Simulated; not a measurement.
Start from `FC1COC1` and change one atom or group to get `SC1COC1`.

PBE0-D4/def2-TZVP geometries, multiplicity 1. Each molecule was computed in one conformer, which needn't be the lowest.

```csv
property,`FC1COC1`
size of the dipole moment (ωB97M-V/def2-TZVPP) / D,1.11
HOMO energy (B3LYP/def2-TZVPP) / eV,-7.38
HOMO–LUMO gap (ωB97M-V/def2-TZVPP) / eV,12.89
LUMO energy (B3LYP/def2-TZVPP) / eV,0.82
LUMO energy (PBE/def2-TZVPP) / eV,0.11
HOMO energy (PBE0/def2-TZVPP) / eV,-7.61
```

Question: What does the change do to each property? (Estimate.)

Answer: The calculation gave: 
```
                                          property  `SC1COC1`  shift
size of the dipole moment (ωB97M-V/def2-TZVPP) / D       1.75   0.64
               HOMO energy (B3LYP/def2-TZVPP) / eV      -6.83   0.55
           HOMO–LUMO gap (ωB97M-V/def2-TZVPP) / eV      11.33  -1.56
               LUMO energy (B3LYP/def2-TZVPP) / eV      -0.04  -0.86
                 LUMO energy (PBE/def2-TZVPP) / eV      -0.68  -0.79
                HOMO energy (PBE0/def2-TZVPP) / eV      -7.05   0.56
```

With PBE0 the HOMO rises by 0.56 eV and the LUMO falls by 0.89 eV, so the gap narrows by about 1.45 eV. PBE moves the HOMO by 0.19 eV and ωB97M-V by 0.73 eV. Dipoles are sizes alone; their direction can turn.

B3LYP here is the variant with VWN-RPA as its local correlation; programs differ in this.

Positive LUMOs are unbound, so they and the gaps depend on the basis.

Wall-clock times of runs on species here (10 to 11 atoms): PBE0-D4/def2-TZVPP single point (2 runs), 1.6 to 2.2 s each; B97M-V/def2-TZVPP single point, 7 s; wB97M-V/def2-TZVPP single point (2 runs), 6.5 to 8.5 s each; PBE0-D4/def2-TZVP relaxation (2 runs), 17 to 18 s each; PBE0-D4/def2-TZVP vibrational analysis, 1.9 min. They ran on 4 threads of Arm Neoverse V2. The hosts were shared with other jobs. The program was a development build.
